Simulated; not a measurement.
in.yaml

```yaml
crystal:
  periodic: [false, false, false]
  atoms:
    - {symbol: Se, position_ang: [0.000000, 0.000000, 0.000000]}
    - {symbol: Be, position_ang: [0.000000, 0.000000, 1.948600]}
basis:
  gaussian: {orbitals: pcseg-2}
total_charge: -1
magnetization: {spin_polarized: true, initial_magnetization: 1}
hamiltonian: {xc: {name: PBE0}}
correlation: {method: ccsd_t, electrons: valence}
accuracy: high
scf: {omitted_lower_state_checks: [cluster_reference]}
```

```sh
$ dft run in.yaml --threads 1 --pin off --events-out ev --progress --plain --max-ram 2393MiB
```

Roughly how long does this take on 1 thread of AMD EPYC 9B14, shared host, and how much host memory?

7.5 s wall and 0.27 GiB.

```
these checks for a lower state are left out or cut short: cluster_reference
844 factors; integrals over basis functions are off by at most 4.7e-9 eV
mean field evaluation 1: about -65743.9802 eV, gradient 1.3e1 eV
mean field evaluation 2: about -65744.1148 eV, gradient 1.3e1 eV
mean field evaluation 4: about -65744.8194 eV, gradient 2.2e0 eV
mean field evaluation 8: about -65744.8793 eV, gradient 8.0e-2 eV
mean field evaluation 16: about -65744.8797 eV, gradient 3.6e-5 eV
mean field -65744.87968255 eV, -2416.0797648538 hartree, gradient 6.2e-8 eV, S^2 0.756492; 0 other end points of the search recorded, 0 dependent functions left out
9 core orbitals not correlated: weight in the atoms' cores, before any rotation towards them, 1.000 or more for the frozen orbitals, at most 0.000 for the correlated occupied ones
reference -65702.81239054 eV, -2414.5338203864 hartree; 11, 10 occupied and 38, 39 virtual orbitals, 844 factors
second order -6.96981847 eV of doubles, -0.22148323 eV of singles
cycle   1  -6.96964673 eV  change    2.1e-1 eV  update   7.2e-2
cycle   2  -7.15070245 eV  change   -1.8e-1 eV  update   2.6e-2
cycle   3  -7.20125891 eV  change   -5.1e-2 eV  update   1.0e-2
cycle   4  -7.19589284 eV  change    5.4e-3 eV  update   4.0e-3
cycle   5  -7.19707222 eV  change   -1.2e-3 eV  update   2.1e-3
cycle   6  -7.19680799 eV  change    2.6e-4 eV  update   7.5e-4
cycle   7  -7.19693036 eV  change   -1.2e-4 eV  update   3.0e-4
cycle   8  -7.19701490 eV  change   -8.5e-5 eV  update   1.4e-4
cycle   9  -7.19697997 eV  change    3.5e-5 eV  update   5.2e-5
cycle  10  -7.19698392 eV  change   -4.0e-6 eV  update   1.9e-5
cycle  11  -7.19699066 eV  change   -6.7e-6 eV  update   5.9e-6
cycle  12  -7.19698744 eV  change    3.2e-6 eV  update   2.2e-6
cycle  13  -7.19698899 eV  change   -1.6e-6 eV  update   8.7e-7
cycle  14  -7.19698870 eV  change    3.0e-7 eV  update   3.6e-7
cycle  15  -7.19698855 eV  change    1.5e-7 eV  update   1.5e-7
cycle  16  -7.19698860 eV  change   -5.5e-8 eV  update   8.0e-8
cycle  17  -7.19698856 eV  change    4.0e-8 eV  update   4.2e-8
cycle  18  -7.19698854 eV  change    2.6e-8 eV  update   2.5e-8
cycle  19  -7.19698834 eV  change    2.0e-7 eV  update   8.2e-8
cycle  20  -7.19698834 eV  change   2.5e-11 eV  update   2.4e-8
cycle  21  -7.19698833 eV  change    3.8e-9 eV  update   8.4e-9
cycle  22  -7.19698834 eV  change   -4.5e-9 eV  update   3.8e-9
cycle  23  -7.19698834 eV  change   -1.4e-9 eV  update   1.7e-9
perturbative correction -0.37254121 eV, -0.0136906369 hartree
Total energy: -65710.38192008 eV, -2414.8119954665 hartree
Checks for a lower state left out: cluster_reference
```
